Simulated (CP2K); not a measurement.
# A workflow on C3H6O2 (1,3-dioxolane)

Aim: energy and gradient (revPBE/ccGRB-D), then energy and forces (revPBE/ccGRB-T), then energy and forces, then energy and forces (revPBE/ccGRB-Q), then energy and gradient of C3H6O2 (1,3-dioxolane). 

The calculation is run with CP2K 2026.2.

## Step 1: Starting point

The species is C3H6O2 (11 atoms), meant as a singlet with charge 0. As SMILES, `C1COCO1`. The C1–H6 distance was set to 1.316 Å, away from the relaxed value.

Bond lengths: C1–C2 1.548 Å, C2–O3 1.413 Å, O3–C4 1.397 Å, C1–O5 1.414 Å, C4–O5 1.398 Å, C1–H7 1.091 Å, C2–H8 1.090 Å, C2–H9 1.097 Å, C4–H10 1.110 Å, C4–H11 1.092 Å. Some angles: C1–C2–O3 104.1°, C2–C1–O5 104.2°, C2–O3–C4 105.5°, O3–C4–O5 106.6°, C1–O5–C4 105.8°, C1–C2–H8 113.4°, C1–C2–H9 111.0°, O3–C2–H8 108.0°, O3–C2–H9 110.5°, C2–C1–H7 113.2°. A long bond or contact: C1–H6 1.316 Å.

## Step 2: Energy and forces at revPBE/ccGRB-D (core potential) (run 1)

The input, molecule.xyz:

```xyz
11

C     -0.168254     0.907825    -0.410149
C     -0.240324    -0.540035    -0.951809
O     -0.641914    -1.307095     0.165081
C     -0.272024    -0.557125     1.284021
O     -0.498774     0.783075     0.959211
H      1.041450     1.407940    -0.549470
H     -0.895374     1.576785    -0.872369
H     -0.985024    -0.671685    -1.737099
H      0.740156    -0.873695    -1.314659
H      0.798746    -0.721545     1.524241
H     -0.894894    -0.837995     2.135211
```

The input, calc.inp:

```
&GLOBAL
    PROJECT_NAME calc
    RUN_TYPE ENERGY_FORCE
    PRINT_LEVEL MEDIUM
&END GLOBAL

&FORCE_EVAL
    METHOD QUICKSTEP
    &DFT
        BASIS_SET_FILE_NAME BASIS_ccGRB_UZH
        POTENTIAL_FILE_NAME POTENTIAL_UZH
        &QS
            METHOD GPW
            EPS_DEFAULT 1.0E-10
        &END QS
        &MGRID
            CUTOFF 400
            REL_CUTOFF 50
            NGRIDS 4
        &END MGRID
        &POISSON
            PERIODIC NONE
            POISSON_SOLVER MULTIPOLE
        &END POISSON
        &SCF
            SCF_GUESS ATOMIC
            EPS_SCF 1.0E-06
            MAX_SCF 50
            &OT
                MINIMIZER DIIS
                PRECONDITIONER FULL_SINGLE_INVERSE
            &END OT
            &OUTER_SCF
                EPS_SCF 1.0E-06
                MAX_SCF 10
            &END OUTER_SCF
        &END SCF
        &XC
            &XC_FUNCTIONAL
                &PBE
                    PARAMETRIZATION REVPBE
                &END PBE
            &END XC_FUNCTIONAL
        &END XC
        &PRINT
            &MOMENTS
                PERIODIC F
                REFERENCE COM
                MAX_MOMENT 1
            &END MOMENTS
            &MO_CUBES
                NLUMO 5
                NHOMO -1
                WRITE_CUBE F
            &END MO_CUBES
            &HIRSHFELD OFF
            &END HIRSHFELD
        &END PRINT
    &END DFT
    &SUBSYS
        &CELL
            ABC 10.2 11.1 12.1
            PERIODIC NONE
        &END CELL
        &TOPOLOGY
            COORD_FILE_NAME molecule.xyz
            COORD_FILE_FORMAT XYZ
            &CENTER_COORDINATES
            &END CENTER_COORDINATES
        &END TOPOLOGY
        &KIND C
            BASIS_SET ccGRB-D-q4
            POTENTIAL GTH-PBE-q4
        &END KIND
        &KIND O
            BASIS_SET ccGRB-D-q6
            POTENTIAL GTH-PBE-q6
        &END KIND
        &KIND H
            BASIS_SET ccGRB-D-q1
            POTENTIAL GTH-PBE-q1
        &END KIND
    &END SUBSYS
    &PRINT
        &FORCES ON
        &END FORCES
    &END PRINT
&END FORCE_EVAL
```

Command:

```
$ OMP_NUM_THREADS=2 cp2k.psmp -i calc.inp > calc.out 2>&1
```

Standard output:

```text
CP2K| version string:                                       CP2K version 2026.2
[...]
 GLOBAL| Method name                                                        CP2K
[...]
 GLOBAL| Run type                                                   ENERGY_FORCE
[...]
 DFT| Spin restricted Kohn-Sham (RKS) calculation                            RKS
 DFT| Multiplicity                                                             1
[...]
 DFT| Charge                                                                   0
[...]
 FUNCTIONAL| PBE:
 QS| Method:                                                                 GPW
[...]
 QS| Density cutoff [a.u.]:                                                200.0
[...]
 QS| Relative density cutoff [a.u.]:                                        25.0
[...]
                             - Atoms:                                         11
[...]
                             - Spherical basis functions:                     95
[...]
 Number of electrons:                                                         30
[...]
     1 OT DIIS     0.80E-01    1.0     0.13387140       -49.0595725682 -4.91E+01
[...]
    40 OT DIIS     0.80E-01    1.1     0.00000098       -52.6153292499 -2.72E-10
  *** SCF run converged in    40 steps ***
[...]
  Overlap energy of the core charge distribution:               0.00000140858188
  Self energy of the core charge distribution:               -131.51630383475808
  Core Hamiltonian energy:                                     39.10487430094492
  Hartree energy:                                              54.25491854856632
  Exchange-correlation energy:                                -14.45881967325545
  Total energy:                                               -52.61532924992041
[...]
  Dipole moment [Debye]
    X=  0.5769883E+00 Y=  0.1373209E+00 Z= -0.8866534E+00  Total=      1.0667365
[...]
 HOMO - LUMO gap [eV] :    6.689079
[...]
 ENERGY| Total FORCE_EVAL ( QS ) energy [hartree]            -52.615329250119423
[...]
```

Run time: 45 s. Hardware: 2 threads of Arm Neoverse V2, shared host; peak memory 1.1 GiB.

## Step 3: Energy and forces at revPBE/ccGRB-T (core potential) (run 2)

The input, molecule.xyz:

```xyz
11

C      0.033370     0.991180    -0.433370
C     -0.038700    -0.456680    -0.975030
O     -0.440290    -1.223740     0.141860
C     -0.070400    -0.473770     1.260800
O     -0.297150     0.866430     0.935990
H      1.041450     1.407940    -0.549470
H     -0.693750     1.660140    -0.895590
H     -0.783400    -0.588330    -1.760320
H      0.941780    -0.790340    -1.337880
H      1.000370    -0.638190     1.501020
H     -0.693270    -0.754640     2.111990
```

The input, qs.inp:

```
&GLOBAL
  PROJECT qs
  RUN_TYPE ENERGY_FORCE
  PRINT_LEVEL MEDIUM
&END GLOBAL

&FORCE_EVAL
  METHOD QS
  &DFT
    BASIS_SET_FILE_NAME BASIS_ccGRB_UZH
    POTENTIAL_FILE_NAME POTENTIAL_UZH
    # Quickstep
    &QS
      METHOD GPW
      EPS_DEFAULT 1.0E-10
    &END QS
    &MGRID
      CUTOFF 400
      REL_CUTOFF 50
      NGRIDS 4
    &END MGRID
    &POISSON
      PERIODIC NONE
      POISSON_SOLVER MULTIPOLE
    &END POISSON
    &SCF
      SCF_GUESS ATOMIC
      EPS_SCF 1.0E-06
      MAX_SCF 50
      &OT
        MINIMIZER DIIS
        PRECONDITIONER FULL_SINGLE_INVERSE
      &END OT
      &OUTER_SCF
        EPS_SCF 1.0E-06
        MAX_SCF 10
      &END OUTER_SCF
    &END SCF
    &XC
      &XC_FUNCTIONAL
        &PBE
          PARAMETRIZATION REVPBE
        &END PBE
      &END XC_FUNCTIONAL
    &END XC
    &PRINT
      &MOMENTS
        PERIODIC F
        REFERENCE COM
        MAX_MOMENT 1
      &END MOMENTS
      &MO_CUBES
        NLUMO 5
        NHOMO -1
        WRITE_CUBE F
      &END MO_CUBES
      &HIRSHFELD OFF
      &END HIRSHFELD
    &END PRINT
  &END DFT
  # atoms, cell and kinds
  &SUBSYS
    &CELL
      ABC 10 11.1 12.1
      PERIODIC NONE
    &END CELL
    &TOPOLOGY
      COORD_FILE_NAME molecule.xyz
      COORD_FILE_FORMAT XYZ
      &CENTER_COORDINATES
      &END CENTER_COORDINATES
    &END TOPOLOGY
    &KIND C
      BASIS_SET ccGRB-T-q4
      POTENTIAL GTH-PBE-q4
    &END KIND
    &KIND O
      BASIS_SET ccGRB-T-q6
      POTENTIAL GTH-PBE-q6
    &END KIND
    &KIND H
      BASIS_SET ccGRB-T-q1
      POTENTIAL GTH-PBE-q1
    &END KIND
  &END SUBSYS
  &PRINT
    &FORCES ON
    &END FORCES
  &END PRINT
&END FORCE_EVAL
```

Command:

```
$ OMP_NUM_THREADS=2 cp2k.psmp -i qs.inp -o qs.out
```

Standard output:

```text
CP2K| version string:                                       CP2K version 2026.2
[...]
 GLOBAL| Method name                                                        CP2K
[...]
 GLOBAL| Run type                                                   ENERGY_FORCE
[...]
 DFT| Spin restricted Kohn-Sham (RKS) calculation                            RKS
 DFT| Multiplicity                                                             1
[...]
 DFT| Charge                                                                   0
[...]
 FUNCTIONAL| PBE:
 QS| Method:                                                                 GPW
[...]
 QS| Density cutoff [a.u.]:                                                200.0
[...]
 QS| Relative density cutoff [a.u.]:                                        25.0
[...]
                             - Atoms:                                         11
[...]
                             - Spherical basis functions:                    229
[...]
 Number of electrons:                                                         30
[...]
     1 OT DIIS     0.80E-01    1.1     0.09514480       -48.7624382097 -4.88E+01
[...]
    39 OT DIIS     0.80E-01    1.1     0.00000091       -52.7092558506 -6.24E-10
  *** SCF run converged in    39 steps ***
[...]
  Overlap energy of the core charge distribution:               0.00000167443495
  Self energy of the core charge distribution:               -131.51630383475808
  Core Hamiltonian energy:                                     39.47297503770657
  Hartree energy:                                              53.89155468492226
  Exchange-correlation energy:                                -14.55748341290259
  Total energy:                                               -52.70925585059690
[...]
  Dipole moment [Debye]
    X=  0.8120534E+00 Y=  0.3100860E+00 Z= -0.1002728E+01  Total=      1.3270448
[...]
 HOMO - LUMO gap [eV] :    6.428149
[...]
 ENERGY| Total FORCE_EVAL ( QS ) energy [hartree]            -52.709255851089594
[...]
```

Wall time 47 s (2 threads of Arm Neoverse V2, shared host); peak memory 1.1 GiB.

Run 3 isn't shown in full; the table further down has it.

## Step 4: Energy and gradient at revPBE/ccGRB-Q (core potential) (run 4)

molecule.xyz is that of step 3.

The input, molecule.inp:

```
&GLOBAL
 PROJECT molecule
 RUN_TYPE ENERGY_FORCE
 PRINT_LEVEL MEDIUM
&END GLOBAL

&FORCE_EVAL
 METHOD QS
 &DFT
  BASIS_SET_FILE_NAME BASIS_ccGRB_UZH
  POTENTIAL_FILE_NAME POTENTIAL_UZH
  &QS
   METHOD GPW
   EPS_DEFAULT 1.0E-10
  &END QS
  ! real-space grids
  &MGRID
   CUTOFF 400
   REL_CUTOFF 50
   NGRIDS 4
  &END MGRID
  &POISSON
   PERIODIC NONE
   POISSON_SOLVER MULTIPOLE
  &END POISSON
  &SCF
   SCF_GUESS ATOMIC
   EPS_SCF 1.0E-06
   MAX_SCF 50
   &OT
    MINIMIZER DIIS
    PRECONDITIONER FULL_SINGLE_INVERSE
   &END OT
   &OUTER_SCF
    EPS_SCF 1.0E-06
    MAX_SCF 10
   &END OUTER_SCF
  &END SCF
  &XC
   &XC_FUNCTIONAL
    &PBE
     PARAMETRIZATION REVPBE
    &END PBE
   &END XC_FUNCTIONAL
  &END XC
  &PRINT
   &MOMENTS
    PERIODIC F
    REFERENCE COM
    MAX_MOMENT 1
   &END MOMENTS
   &MO_CUBES
    NLUMO 5
    NHOMO -1
    WRITE_CUBE F
   &END MO_CUBES
   &HIRSHFELD OFF
   &END HIRSHFELD
  &END PRINT
 &END DFT
 &SUBSYS
  ! box in angstrom
  &CELL
   ABC 10 11.1 12.1
   PERIODIC NONE
  &END CELL
  &TOPOLOGY
   COORD_FILE_NAME molecule.xyz
   COORD_FILE_FORMAT XYZ
   &CENTER_COORDINATES
   &END CENTER_COORDINATES
  &END TOPOLOGY
  &KIND C
   BASIS_SET ccGRB-Q-q4
   POTENTIAL GTH-PBE-q4
  &END KIND
  &KIND O
   BASIS_SET ccGRB-Q-q6
   POTENTIAL GTH-PBE-q6
  &END KIND
  &KIND H
   BASIS_SET ccGRB-Q-q1
   POTENTIAL GTH-PBE-q1
  &END KIND
 &END SUBSYS
 ! extra output
 &PRINT
  &FORCES ON
  &END FORCES
 &END PRINT
&END FORCE_EVAL
```

Command:

```
$ OMP_NUM_THREADS=2 cp2k.psmp -i molecule.inp > molecule.out 2>&1
```

Standard output:

```text
CP2K| version string:                                       CP2K version 2026.2
[...]
 GLOBAL| Method name                                                        CP2K
[...]
 GLOBAL| Run type                                                   ENERGY_FORCE
[...]
 DFT| Spin restricted Kohn-Sham (RKS) calculation                            RKS
 DFT| Multiplicity                                                             1
[...]
 DFT| Charge                                                                   0
[...]
 FUNCTIONAL| PBE:
 QS| Method:                                                                 GPW
[...]
 QS| Density cutoff [a.u.]:                                                200.0
[...]
 QS| Relative density cutoff [a.u.]:                                        25.0
[...]
                             - Atoms:                                         11
[...]
                             - Spherical basis functions:                    450
[...]
 Number of electrons:                                                         30
[...]
     1 OT DIIS     0.80E-01    1.2     0.05814207       -49.0131726472 -4.90E+01
[...]
    36 OT DIIS     0.80E-01    1.3     0.00000100       -52.7235078661 -8.56E-10
  *** SCF run converged in    36 steps ***
[...]
  Overlap energy of the core charge distribution:               0.00000167443495
  Self energy of the core charge distribution:               -131.51630383475808
  Core Hamiltonian energy:                                     39.51015683209314
  Hartree energy:                                              53.83927016549053
  Exchange-correlation energy:                                -14.55663270334227
  Total energy:                                               -52.72350786608173
[...]
  Dipole moment [Debye]
    X=  0.8169988E+00 Y=  0.3080330E+00 Z= -0.9978059E+00  Total=      1.3258914
[...]
 HOMO - LUMO gap [eV] :    6.334697
[...]
 ENERGY| Total FORCE_EVAL ( QS ) energy [hartree]            -52.723507866790428
[...]
```

Run time: 49 s. Hardware: 2 threads of Arm Neoverse V2, shared host; peak memory 1.1 GiB.

## Step 5: Energy and gradient at revPBE/ccGRB-Q (core potential) (run 5)

The input, molecule.xyz:

```xyz
11

C     -0.168254     0.907825    -0.410149
C     -0.240324    -0.540035    -0.951809
O     -0.641914    -1.307095     0.165081
C     -0.272024    -0.557125     1.284021
O     -0.498774     0.783075     0.959211
H      1.041450     1.407940    -0.549470
H     -0.895374     1.576785    -0.872369
H     -0.985024    -0.671685    -1.737099
H      0.740156    -0.873695    -1.314659
H      0.798746    -0.721545     1.524241
H     -0.894894    -0.837995     2.135211
```

The input, mol.inp:

```
&FORCE_EVAL
   METHOD Quickstep
   &DFT
      BASIS_SET_FILE_NAME BASIS_ccGRB_UZH
      POTENTIAL_FILE_NAME POTENTIAL_UZH
      # Quickstep
      &QS
         METHOD GPW
         EPS_DEFAULT 1.0E-10
      &END QS
      &MGRID
         CUTOFF 400
         REL_CUTOFF 50
         NGRIDS 4
      &END MGRID
      &POISSON
         PERIODIC NONE
         POISSON_SOLVER MULTIPOLE
      &END POISSON
      # SCF settings
      &SCF
         SCF_GUESS ATOMIC
         EPS_SCF 1.0E-06
         MAX_SCF 50
         &OT
            MINIMIZER DIIS
            PRECONDITIONER FULL_SINGLE_INVERSE
         &END OT
         &OUTER_SCF
            EPS_SCF 1.0E-06
            MAX_SCF 10
         &END OUTER_SCF
      &END SCF
      # exchange and correlation
      &XC
         &XC_FUNCTIONAL
            &PBE
               PARAMETRIZATION REVPBE
            &END PBE
         &END XC_FUNCTIONAL
      &END XC
      # extra output
      &PRINT
         &MOMENTS
            PERIODIC F
            REFERENCE COM
            MAX_MOMENT 1
         &END MOMENTS
         &MO_CUBES
            NLUMO 5
            NHOMO -1
            WRITE_CUBE F
         &END MO_CUBES
         &HIRSHFELD OFF
         &END HIRSHFELD
      &END PRINT
   &END DFT
   &SUBSYS
      &CELL
         ABC 10.2 11.1 12.1
         PERIODIC NONE
      &END CELL
      &TOPOLOGY
         COORD_FILE_NAME molecule.xyz
         COORD_FILE_FORMAT XYZ
         &CENTER_COORDINATES
         &END CENTER_COORDINATES
      &END TOPOLOGY
      &KIND C
         BASIS_SET ccGRB-Q-q4
         POTENTIAL GTH-PBE-q4
      &END KIND
      &KIND O
         BASIS_SET ccGRB-Q-q6
         POTENTIAL GTH-PBE-q6
      &END KIND
      &KIND H
         BASIS_SET ccGRB-Q-q1
         POTENTIAL GTH-PBE-q1
      &END KIND
   &END SUBSYS
   &PRINT
      &FORCES ON
      &END FORCES
   &END PRINT
&END FORCE_EVAL
&GLOBAL
   PROJECT_NAME mol
   RUN_TYPE ENERGY_FORCE
   PRINT_LEVEL MEDIUM
&END GLOBAL
```

Command:

```
$ OMP_NUM_THREADS=2 cp2k.psmp mol.inp > mol.out
```

Standard output:

```text
CP2K| version string:                                       CP2K version 2026.2
[...]
 GLOBAL| Method name                                                        CP2K
[...]
 GLOBAL| Run type                                                   ENERGY_FORCE
[...]
 DFT| Spin restricted Kohn-Sham (RKS) calculation                            RKS
 DFT| Multiplicity                                                             1
[...]
 DFT| Charge                                                                   0
[...]
 FUNCTIONAL| PBE:
 QS| Method:                                                                 GPW
[...]
 QS| Density cutoff [a.u.]:                                                200.0
[...]
 QS| Relative density cutoff [a.u.]:                                        25.0
[...]
                             - Atoms:                                         11
[...]
                             - Spherical basis functions:                    450
[...]
 Number of electrons:                                                         30
[...]
     1 OT DIIS     0.80E-01    1.1     0.05716193       -48.9776342646 -4.90E+01
[...]
    37 OT DIIS     0.80E-01    1.3     0.00000099       -52.7071622867 -1.22E-09
  *** SCF run converged in    37 steps ***
[...]
  Overlap energy of the core charge distribution:               0.00000140858188
  Self energy of the core charge distribution:               -131.51630383475808
  Core Hamiltonian energy:                                     39.31895456814048
  Hartree energy:                                              53.97983521971150
  Exchange-correlation energy:                                -14.48964964838016
  Total energy:                                               -52.70716228670437
[...]
  Dipole moment [Debye]
    X=  0.5738909E+00 Y=  0.1299476E+00 Z= -0.8739352E+00  Total=      1.0535654
[...]
 HOMO - LUMO gap [eV] :    6.153061
[...]
 ENERGY| Total FORCE_EVAL ( QS ) energy [hartree]            -52.707162287585298
[...]
```

It took 51 s on 2 threads of Arm Neoverse V2, shared host; peak memory 1.1 GiB.

## Step 6: Overview of the runs

```tsv
run	level	cell	partner	energy (Eh)	dipole moment (D)	HOMO energy (eV)	LUMO energy (eV)	wall time
1	revPBE/ccGRB-D (core potential)	(10.2, 11.1, 12.1)	bond moved	-52.615329	1.07	-6.04	0.65	45 s
2	revPBE/ccGRB-T (core potential)	(10, 11.1, 12.1)	base	-52.709256	1.33	-5.98	0.44	47 s
3	revPBE/ccGRB-T (core potential)	(10.2, 11.1, 12.1)	bond moved	-52.693498	1.06	-6.07	0.16	47 s
4	revPBE/ccGRB-Q (core potential)	(10, 11.1, 12.1)	base	-52.723508	1.33	-6.01	0.33	49 s
5	revPBE/ccGRB-Q (core potential)	(10.2, 11.1, 12.1)	bond moved	-52.707162	1.05	-6.09	0.06	51 s
```

## Step 7: What came out

| quantity | value |
| --- | --- |
| run 5, revPBE/ccGRB-Q: total energy | -52.70716 Eh |
| run 5, revPBE/ccGRB-Q: dipole moment | 1.05 D |
| run 5, revPBE/ccGRB-Q: HOMO energy | -6.09 eV |
| run 5, revPBE/ccGRB-Q: LUMO energy | 0.06 eV |
| run 5, revPBE/ccGRB-Q: HOMO–LUMO gap | 6.15 eV |
| run 5, revPBE/ccGRB-Q: largest force on an atom | 3.427 eV/Å |
| energy change with the C1–H6 bond stretched from 1.097 to 1.316 Å, revPBE/ccGRB-T | 0.429 eV |
| energy change with the C1–H6 bond stretched from 1.097 to 1.316 Å, revPBE/ccGRB-Q | 0.445 eV |

What this shows: At revPBE/ccGRB-T: with the C1–H6 bond stretched from 1.097 to 1.316 Å the energy rises by 0.43 eV (41.4 kJ/mol). The first shape isn't relaxed at this level, so the change isn't measured from a minimum. At revPBE/ccGRB-Q: with the C1–H6 bond stretched from 1.097 to 1.316 Å the energy rises by 0.44 eV (10.3 kcal/mol). Over runs 1, 3, 5 the dipole moment (its size) runs from 1.05 D (revPBE/ccGRB-Q) to 1.07 D (revPBE/ccGRB-D). Over runs 1, 3, 5 the HOMO–LUMO gap runs from 6.15 eV (revPBE/ccGRB-Q) to 6.69 eV (revPBE/ccGRB-D). All runs together took 4 min, the longest 51 s.
